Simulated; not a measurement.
# Relaxing RePt₃

Computed with an electronic-structure code, DFT PBE, scalar-relativistic, plane waves, PAW. Cutoff 420 eV, Γ-centred k mesh, Gaussian smearing, no spin polarisation in the final step.

The start puts RePt₃ on the Cu3Au (L1_2) structure type (Pm-3m, No. 221), with Re in place of Au, Pt in place of Cu, at a guessed volume.

```
CELL_PARAMETERS angstrom
3.88477 0.00000 0.00000
0.00000 3.88477 0.00000
0.00000 0.00000 3.88477
ATOMIC_POSITIONS crystal
Re 0.00000 0.00000 0.00000
Pt 0.00000 0.50000 0.50000
Pt 0.50000 0.00000 0.50000
Pt 0.50000 0.50000 0.00000
```

Cell and atoms relax at zero pressure; the relaxation can't lower the symmetry of the start. After a coarse first stage the cell is made exact in the group found at 0.06 Å.

Energies over the elements count from the elements' standard structures at the same level, with no empirical corrections.

(1) Describe the relaxed structure.

(2) What are its volume, energy, density and gap?

Answers

(1) It keeps Pm-3m (No. 221). The result has the Cu3Au (L1_2) structure. Conventional cell: a = 3.947 Å. Re has 12 Pt at 2.79 Å; Pt is coordinated by 4 Re at 2.79 Å and 8 Pt at 2.79 Å.

Space group Pm-3m (No. 221). a = 3.947 Å, b = 3.947 Å, c = 3.947 Å, α = 90.00°, β = 90.00°, γ = 90.00°
```csv
atom,site,symmetry,x,y,z
Re,1a,m-3m,0.0000,0.0000,0.0000
Pt,3c,4/mm.m,0.0000,0.5000,0.5000
```

(2) The volume per atom is 15.37 Å³. The density is 20.83 g/cm³, the energy over the elements is 0.13 eV/atom and the gap on the 12×12×12 mesh is 0 eV (a metal).

The final run used a 12×12×12 mesh on its 4-atom cell and 0.10 eV smearing. For metals, differences of a few meV/atom aren't resolved. Spin–orbit coupling is left out. Symmetry constrained the relaxation, so the result can be a saddle point.

Cost: 3 runs of about 1 core-minutes in all, on Arm Neoverse V2 (shared hosts).